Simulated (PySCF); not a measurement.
Gas-phase reaction: 4 CH₂CF₂ + 4 F₂ ⇌ 4 CF₄ + C₄H₈ (1-butene)

Energies from PySCF (xtb for GFN2), thermal terms from the rigid-rotor harmonic-oscillator model, ideal gas at 1 bar. † marks an energy on the PBE0/def2-TZVP geometry and frequencies; other levels use their own. 6-31G* has spherical d functions here. All species are closed-shell singlets. B3LYP is the form with VWN-RPA correlation.

GFN2-xTB gives ΔH°(298 K) = -1840 kJ.

Task: What do B3LYP/6-31G*, HF/def2-TZVP†, B3LYP/def2-TZVP† give?

Result: B3LYP/6-31G*: -2335 kJ; HF/def2-TZVP†: -2579 kJ; B3LYP/def2-TZVP†: -2243 kJ. For scale, ΔH°(298 K) is -1840 kJ at this level, -2359 kJ at ωB97M-V/def2-TZVP†, and runs from -2648 to -1840 kJ over the 19 levels computed († marks an energy on the PBE0/def2-TZVP geometry).
